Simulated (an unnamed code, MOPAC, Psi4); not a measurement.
Species: hydrogen isocyanide, CHN, net charge 0, singlet state. SMILES: [C-]#[NH+]
Coordinates optimised at B3LYP-D3(BJ)/def2-TZVP (unnamed code):
```xyz
3

C      0.0000     0.0000    -0.7364
N      0.0000     0.0000     0.4276
H      0.0000     0.0000     1.4250
```

Wanted: vertical ionisation energy to the doublet, in eV. Terms: dispersion terms only where a functional's name holds one; 6-31G* and kin with 6d, 5d where marked; open shells spin-unrestricted; non-relativistic; spin-orbit terms left out; each state is the SCF solution reached for its charge and spin. First-principles rows: single points at B3LYP-D3(BJ) geometries (unnamed code). Semi-empirical rows: differences of heats of formation at the shared geometry for vertical values.

```json
[
 {"species": "charge 1, doublet", "coefficient": "+1", "E at wB97X-D/6-31G* (Psi4), Eh": "-92.91919", "E at B3LYP/def2-TZVPD (unnamed code), Eh": "-92.99274", "heat of formation at PM6 (MOPAC), kcal/mol": "308.14"},
 {"species": "charge 0, singlet", "coefficient": "-1", "E at wB97X-D/6-31G* (Psi4), Eh": "-93.36069", "E at B3LYP/def2-TZVPD (unnamed code), Eh": "-93.44200", "heat of formation at PM6 (MOPAC), kcal/mol": "46.73"}
]
```

 1 Eh = 27.2114 eV and 1 eV = 23.0605 kcal/mol.

Q: Work the quantity out at each level.

A: 
- wB97X-D/6-31G*: the sum of coefficient times E is 0.44150 Eh, or 12.014 eV. Result: 12.01 eV.
- B3LYP/def2-TZVPD: the sum of coefficient times E is 0.44926 Eh, or 12.225 eV. Result: 12.22 eV.
- PM6: the sum of coefficient times heat of formation is 261.41 kcal/mol, or 11.34 eV.
